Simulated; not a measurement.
Species: fluoroethane, C2H5F, net charge 0, singlet state. SMILES: C(F)C
Geometry: optimised at B3LYP-D3(BJ)/def2-TZVP.

Quantity: atomisation energy (electronic, to ground-state atoms), in eV. Cores are frozen in the correlated levels unless marked. Open shells are spin-unrestricted. Spin-orbit coupling is left out. Non-relativistic. The coupled-cluster limit lacks core correlation, which all-electron functionals hold. Basis-set limits of correlation are two-point, X^-3; Hartree-Fock from the larger set (for Q and 5 zeta extrapolated as (X+1)exp(-9√X)). [CCSD(T)-MP2]/basis is that difference in the basis named.

```tsv
level	program	atomisation energy (eV)	minus last row
PBE-D3(BJ)/def2-TZVPD	unnamed code + dftd3	31.80	0.60
r2SCAN-D3(BJ)/def2-TZVPD	unnamed code + dftd3	31.25	0.05
PBE0/def2-SVP	unnamed code	31.46	0.26
PBE0-D3(BJ)/def2-TZVP	unnamed code + dftd3	31.29	0.09
PBE0/def2-TZVP	unnamed code	31.21	0.01
BHLYP-D4/def2-TZVPD	unnamed code + dftd4	30.40	-0.80
HSE06-D4/def2-TZVPD	unnamed code + dftd4	31.31	0.11
CAM-B3LYP-D3(BJ)/def2-TZVPD	unnamed code + dftd3	31.41	0.21
LC-wPBE-D4/def2-TZVPD	unnamed code + dftd4	31.29	0.09
B2GP-PLYP/def2-TZVPD	unnamed code	30.81	-0.39
MP2/STO-3G	unnamed code	30.86	-0.34
MP2/6-31G	unnamed code	26.95	-4.25
RI-MP2/aug-cc-pVQZ	unnamed code	31.38	0.18
RI-MP2/cc-pVQZ	unnamed code	31.31	0.11
CCSD/aug-cc-pVTZ	unnamed code	30.36	-0.84
CCSD/CBS(cc-pVQZ,cc-pV5Z)	unnamed code	30.80	-0.40
CCSD(T)/aug-cc-pVTZ	unnamed code	30.72	-0.48
CCSD(T)/cc-pVQZ	unnamed code	30.95	-0.25
RI-MP2/CBS(aug-cc-pVTZ,aug-cc-pVQZ)+[CCSD(T)-MP2]/aug-cc-pVDZ	unnamed code	31.25	0.05
CCSD(T)/CBS(cc-pVTZ,cc-pVQZ)	unnamed code	31.22	0.02
CCSD(T)/CBS(cc-pVQZ,cc-pV5Z)	unnamed code	31.20	0.00
```
